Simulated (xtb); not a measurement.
BCl₃, charge +2, singlet, geometry from GFN2-xTB of the parent state (a state made from the parent by changing its charge); GFN0-xTB (xtb).

Here is a job for xtb.
```
$ xtb mol.xyz --gfn 0 --chrg 2 --uhf 0 --json

# file mol.xyz
4

B     -0.00012924     0.00017465    -0.01065182
Cl     0.02666439     1.72290836     0.02897049
Cl     1.47887022    -0.88426276    -0.03139692
Cl    -1.50549659    -0.83869697     0.00555932
```

The log (banner, timings and long lists left out):

```
   ID    Z sym.   atoms
    1    5 B      1
    2   17 Cl     2-4

           -------------------------------------------------
          |                Calculation Setup                |
           -------------------------------------------------

           -------------------------------------------------
          |                 G F N 0 - x T B                 |
           -------------------------------------------------

          ...................................................
          :                      SETUP                      :
          :.................................................:
          :  # basis functions                  34          :
          :  # atomic orbitals                  31          :
          :  # shells                           11          :
          :  # electrons                        22          :
          :  electronic temp.          300.0000000     K    :
          :  accuracy                    1.0000000          :
          :  -> integral cutoff          0.2500000E+02      :
          :  -> integral neglect         0.1000000E-07      :
          ...................................................

         :::::::::::::::::::::::::::::::::::::::::::::::::::::
         ::                     SUMMARY                     ::
         :::::::::::::::::::::::::::::::::::::::::::::::::::::
         :: total energy             -10.129027021207 Eh    ::
         :: gradient norm              0.031223985789 Eh/a0 ::
         :: HOMO-LUMO gap              0.134711700167 eV    ::
         ::.................................................::
         :: H0 energy                -13.444298809874 Eh    ::
         :: repulsion energy           0.033244738733 Eh    ::
         :: electrostat energy         3.283036722110 Eh    ::
         :: -> Gsolv                   0.000000000000 Eh    ::
         ::    -> Gsasa                0.000000000000 Eh    ::
         ::    -> Gshift               0.000000000000 Eh    ::
         :: dispersion energy         -0.001009672175 Eh    ::
         :: short-range corr.          0.000000000000 Eh    ::
         :: add. restraining           0.000000000000 Eh    ::
         :: total charge               2.000000000000 e     ::
         :::::::::::::::::::::::::::::::::::::::::::::::::::::

           -------------------------------------------------
          |                Property Printout                |
[...]
        16                         -0.1260374              -3.4297
        17                         -0.0637272              -1.7341
        18                         -0.0635563              -1.7295
        19                         -0.0635563              -1.7295
        20                         -0.0623277              -1.6960
        21                         -0.0623277              -1.6960
        22                         -0.0601463              -1.6367
       ...                                ...                  ...
        31                          0.3850252              10.4771
      -------------------------------------------------------------
                  HL-Gap            0.0049506 Eh            0.1347 eV
             Fermi-level            0.0000000 Eh            0.0000 eV

     #   Z          covCN         q      C6AA      α(0)
     1   5 B        2.469     0.344    30.330     9.370
     2  17 Cl       0.986     0.552    82.507    13.885
     3  17 Cl       0.986     0.552    82.507    13.885
     4  17 Cl       0.986     0.552    82.507    13.885

 Mol. C6AA /au·bohr⁶  :       1071.846090
 Mol. C8AA /au·bohr⁸  :      44380.478103
 Mol. α(0) /au        :         51.026366

Wiberg/Mayer (AO) data.
largest (>0.10) Wiberg bond orders for each atom

 ---------------------------------------------------------------------------
     #   Z sym  total        # sym  WBO       # sym  WBO       # sym  WBO
 ---------------------------------------------------------------------------
     1   5 B    2.788 --     4 Cl   0.929     2 Cl   0.929     3 Cl   0.929
     2  17 Cl   1.646 --     1 B    0.929     4 Cl   0.358     3 Cl   0.358
     3  17 Cl   1.646 --     1 B    0.929     2 Cl   0.358     4 Cl   0.358
     4  17 Cl   1.646 --     1 B    0.929     2 Cl   0.358     3 Cl   0.358
 ---------------------------------------------------------------------------

Topologies differ in total number of bonds
Writing topology from bond orders to xtbtopo.mol

 dipole moment from electron density (au)
     X       Y       Z
  -0.0002   0.0003  -0.0201  total (Debye):    0.051

           -------------------------------------------------
          | TOTAL ENERGY              -10.129027021207 Eh   |
          | GRADIENT NORM               0.031223985789 Eh/α |
          | HOMO-LUMO GAP               0.134711700167 eV   |
           -------------------------------------------------

normal termination of xtb
```
